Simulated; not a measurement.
Consider the isomerisation: `CC=C1C=CC=C1` → `C1[C@H]2[C@@H]3[C@H]2[C@@H]2[C@H]1[C@H]32`.

Computed with an electronic-structure code on PBE0-D4/def2-TZVP structures; ΔE is electronic, products minus reactants. CBS: MP2 limit from def2 TZ/QZ plus the TZ coupled-cluster correction, frozen cores.

```json
{"level": "CCSD/def2-SVP", "ΔE (kJ/mol)": "134.2"}
{"level": "MP2/CBS(def2)", "ΔE (kJ/mol)": "132.9"}
```

Question: What does CCSD(T)/CBS give? (Estimate.)

Answer: the program gave: +152.2 kJ/mol. The listed levels differ from it by -18.0, -19.3 kJ/mol.

Largest T1 diagnostic among the species: 0.011.

Leaving LDA and LC-ωPBE aside and taking each functional with its dispersion term where it has one, the values, not all of them listed here, spread over 107.6 kJ/mol, from ωB97X-V to BLYP-D4. LDA lies −45.4 kJ/mol from PBE without D4. In def2-TZVPP, CCSD(T) changes the Hartree–Fock value by −39.4 kJ/mol (the triples alone add +6.0 kJ/mol) and MP2 changes it by −58.6 kJ/mol.

CCSD(T)/CBS has its own doubt, a few kJ/mol and more with outer-core shells, so smaller differences from it don't rank the levels.

Wall times of runs on species here (15 atoms): CCSD(T)/def2-SVP single point (2 runs), 1.9 to 4.7 s each; PBE0-D4/def2-TZVP vibrational analysis (2 runs), 2.2 to 3.8 min each. They ran on one NVIDIA H100 GPU, with 2 threads of AMD EPYC 7R13. The hosts and some GPUs were shared, so the times are rough. The program was a development build.
